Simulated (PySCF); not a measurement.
PySCF input (M06-2X/6-31G* (5d)):

```python
from pyscf import gto, dft

mol = gto.M(
    atom='''
    Si    0.21612307    0.20976238    0.22258598
    F    -0.72085928   -0.74673103    1.07691475
    F    -0.71439787    1.11947221   -0.68804678
    F     1.09906570   -0.69903821   -0.73511283
    ''',
    basis='6-31g*',
    charge=0,
    spin=1,
    verbose=4,
)

mf = dft.UKS(mol, xc='m062x')
mf.grids.level = 4
mf.conv_tol = 1e-9
mf.max_cycle = 100
mf.max_memory = 1500
mf.kernel()
if not mf.converged:
    mf = mf.newton()
    mf.kernel(mf.make_rdm1())
mo, _, stable, _ = mf.stability(return_status=True)
if not stable:
    mf.kernel(mf.make_rdm1(mo, mf.mo_occ))
    stable = mf.stability(return_status=True)[2]
mf.dip_moment()
```

From the last part of the output (the LUMO printed on the last alpha line, 0.0786 hartree, is really the second empty beta orbital; the alpha LUMO lies at 0.0874 hartree):

```
  HOMO = -0.317185504284  LUMO = -0.103668994073  gap/eV = 5.81008
cycle= 4 E= -588.999007856496  delta_E= -0.000406  |g|= 0.00615  |ddm|= 0.0459
  alpha nocc = 21  HOMO = -0.319565014132385  LUMO = 0.0784458853692531
  beta  nocc = 20  HOMO = -0.513047007974921  LUMO = -0.109122349913068
  HOMO = -0.319565014132  LUMO = -0.109122349913  gap/eV = 5.72644
cycle= 5 E= -588.999048636007  delta_E= -4.08e-05  |g|= 0.00122  |ddm|= 0.0174
  alpha nocc = 21  HOMO = -0.31956237794813  LUMO = 0.0785969744381369
  beta  nocc = 20  HOMO = -0.512886610366538  LUMO = -0.110246982161325
  HOMO = -0.319562377948  LUMO = -0.110246982161  gap/eV = 5.69576
cycle= 6 E= -588.999051056064  delta_E= -2.42e-06  |g|= 0.000241  |ddm|= 0.00434
  alpha nocc = 21  HOMO = -0.319577103590373  LUMO = 0.0786268758479208
  beta  nocc = 20  HOMO = -0.512908591211629  LUMO = -0.109795943395582
  HOMO = -0.31957710359  LUMO = -0.109795943396  gap/eV = 5.70844
cycle= 7 E= -588.999051139261  delta_E= -8.32e-08  |g|= 8.18e-05  |ddm|= 0.000555
  alpha nocc = 21  HOMO = -0.319581171323416  LUMO = 0.0786043220178613
  beta  nocc = 20  HOMO = -0.512901704922764  LUMO = -0.109947966741444
  HOMO = -0.319581171323  LUMO = -0.109947966741  gap/eV = 5.70441
cycle= 8 E= -588.999051146547  delta_E= -7.29e-09  |g|= 2.46e-05  |ddm|= 0.000157
  alpha nocc = 21  HOMO = -0.319576763472866  LUMO = 0.0786038037976608
  beta  nocc = 20  HOMO = -0.512905040582553  LUMO = -0.109940412136947
  HOMO = -0.319576763473  LUMO = -0.109940412137  gap/eV = 5.70450
cycle= 9 E= -588.999051146997  delta_E= -4.5e-10  |g|= 1.66e-05  |ddm|= 3.8e-05
  alpha nocc = 21  HOMO = -0.319576860315752  LUMO = 0.0786031967362083
  beta  nocc = 20  HOMO = -0.512906507842778  LUMO = -0.109937942553161
  HOMO = -0.319576860316  LUMO = -0.109937942553  gap/eV = 5.70457
Extra cycle  E= -588.999051147015  delta_E= -1.8e-11  |g|= 1.82e-05  |ddm|= 1.96e-05
converged SCF energy = -588.999051147015  <S^2> = 0.75155729  2S+1 = 2.0015567
uhf_internal: lowest eigs of H = [0.50922775 0.55427774 0.555017  ]
<class 'pyscf.dft.uks.UKS'> wavefunction is stable in the internal stability analysis
Dipole moment(X, Y, Z, Debye):  0.81666,  0.79275,  0.84096
```
